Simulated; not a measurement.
**Nudged elastic band run: C2H4FNS**

Input file:

```yaml
crystal:
  periodic: [false, false, false]
  atoms:
    - { symbol: "N", position_ang: [-1.286381, -0.250498, 0.196486] }
    - { symbol: C, position_ang: [-0.093377, 0.224818, 0.567299] }
    - { symbol: S, position_ang: [0.252184, 0.964377, 2.011562] }
    - { symbol: C, position_ang: [0.993354, 0.035673, -0.473954] }
    - { symbol: F, position_ang: [0.500969, -0.600508, -1.61675] }
    - { symbol: H, position_ang: [-1.396672, -0.686043, -0.709947] }
    - { symbol: H, position_ang: [-2.075492, -0.171546, 0.823059] }
    - { symbol: H, position_ang: [1.798284, -0.573721, -0.053154] }
    - { symbol: H, position_ang: [1.395732, 1.011148, -0.761601] }
basis:
  gaussian: { orbitals: "6-31G*" }
hamiltonian:
  xc: b3lyp
  dispersion: d4
neb:
  order_check: false
  images: 8
  f_tol: 0.03
  max_iterations: 46
  initial_path: idpp
  climbing: false
  final_atoms:
    - { symbol: "N", position_ang: [-1.28636036, -0.24996561, 0.19626182] }
    - { symbol: C, position_ang: [-0.09323241, 0.22447885, 0.56749946] }
    - { symbol: S, position_ang: [0.25221422, 0.96317918, 2.01231675] }
    - { symbol: C, position_ang: [0.99331153, 0.03562117, -0.4738711] }
    - { symbol: F, position_ang: [0.50104231, -0.60177939, -1.61598225] }
    - { symbol: H, position_ang: [-2.07553719, -0.17110801, 0.8227197] }
    - { symbol: H, position_ang: [-1.39636226, -0.68533595, -0.71038226] }
    - { symbol: H, position_ang: [1.79901475, -0.57271143, -0.05303153] }
    - { symbol: H, position_ang: [1.39451041, 1.01132119, -0.76253059] }
```

Launched with:

```bash
$ dft run input.yaml --threads 1 --pin off --max-ram 2048MiB --backend cpu --events-out ev --progress --plain --runs-dir out
```

Output, in part (warnings, iteration lines, the closing report on the highest movable image, with atoms numbered from 0):

```
NEB end point (image 0): max|allowed force component| = 5.325e-3 eV/Å (the criterion of neb.relax_end_points is 1.000e-2)
NEB end point (image 9): max|allowed force component| = 1.224e-3 eV/Å (the criterion of neb.relax_end_points is 1.000e-2)
NEB iter   1: max|band force component| = 2.711e0 eV/Å  barrier→ = 1.5227 eV  barrier← = 1.5227 eV  Δτ_max = 0.1316 Å  (284 SCF iters)
NEB iter   2: max|band force component| = 1.385e0 eV/Å  barrier→ = 1.4061 eV  barrier← = 1.4061 eV  Δτ_max = 0.0672 Å  (239 SCF iters)
NEB iter   3: max|band force component| = 3.712e-1 eV/Å  barrier→ = 1.3544 eV  barrier← = 1.3544 eV  Δτ_max = 0.0475 Å  (231 SCF iters)
NEB iter   4: max|band force component| = 5.983e-1 eV/Å  barrier→ = 1.3197 eV  barrier← = 1.3197 eV  Δτ_max = 0.0239 Å  (223 SCF iters)
NEB iter   5: max|band force component| = 6.792e-1 eV/Å  barrier→ = 1.2942 eV  barrier← = 1.2942 eV  Δτ_max = 0.0478 Å  (235 SCF iters)
NEB iter   6: max|band force component| = 7.100e-1 eV/Å  barrier→ = 1.2374 eV  barrier← = 1.2374 eV  Δτ_max = 0.0959 Å  (244 SCF iters)
NEB iter   7: max|band force component| = 4.372e-1 eV/Å  barrier→ = 1.1412 eV  barrier← = 1.1412 eV  Δτ_max = 0.0971 Å  (246 SCF iters)
NEB iter   8: max|band force component| = 3.226e-1 eV/Å  barrier→ = 1.1093 eV  barrier← = 1.1093 eV  Δτ_max = 0.0264 Å  (244 SCF iters)
NEB iter   9: max|band force component| = 1.832e-1 eV/Å  barrier→ = 1.1054 eV  barrier← = 1.1054 eV  Δτ_max = 0.0074 Å  (231 SCF iters)
NEB iter  10: max|band force component| = 8.436e-2 eV/Å  barrier→ = 1.1053 eV  barrier← = 1.1053 eV  Δτ_max = 0.0048 Å  (203 SCF iters)
NEB iter  11: max|band force component| = 4.274e-2 eV/Å  barrier→ = 1.1053 eV  barrier← = 1.1053 eV  Δτ_max = 0.0016 Å  (202 SCF iters)
NEB iter  12: max|band force component| = 7.667e-3 eV/Å  barrier→ = 1.1053 eV  barrier← = 1.1053 eV  Δτ_max = 0.0000 Å  (403 SCF iters)
Total energy: -17180.35905613 eV, -631.3665500472 hartree
Atom 0 at    -1.331274    -0.465927     0.493079 Å, force    -0.022522     0.056046    -0.002260 eV/Å
Atom 1 at    -0.011056     0.026538     0.711824 Å, force    -0.001913     0.001568    -0.000514 eV/Å
Atom 2 at     0.610752     0.273301     2.195656 Å, force     0.033158    -0.082919     0.004736 eV/Å
Atom 3 at     0.834527     0.317936    -0.520786 Å, force    -0.010920     0.027488    -0.000141 eV/Å
Atom 4 at     0.134983     0.027388    -1.687416 Å, force    -0.012674     0.032537    -0.000732 eV/Å
Atom 5 at    -1.262377    -1.395228     0.067402 Å, force    -0.041266    -0.056450     0.165686 eV/Å
Atom 6 at    -1.764015     0.100880    -0.239654 Å, force     0.074860    -0.023921    -0.162570 eV/Å
Atom 7 at     1.739521    -0.301363    -0.492948 Å, force    -0.015050     0.021379    -0.004016 eV/Å
Atom 8 at     1.137542     1.370174    -0.544158 Å, force    -0.003673     0.024271    -0.000189 eV/Å
Dipole moment:     0.075971    -0.044975    -0.495044 e Å
```

The run converged. No image climbed, so the highest image needn't sit at the top of the path.

Final band (atoms are numbered from 1 in the order of the input):

```csv
image,path coordinate (Å),energy (eV),dihedral H7–N1–C2–S3 (°)
0,0.00,0.00,0
1,0.42,0.13,26
2,0.85,0.48,58
3,1.27,0.86,87
4,1.70,1.10,113
5,2.12,1.11,135
6,2.55,0.88,152
7,2.97,0.50,165
8,3.39,0.14,174
9,3.82,0.00,180
```

The run took 5.3 min on 1 thread of Arm Neoverse V2 (shared host), peak memory 0.27 GiB.
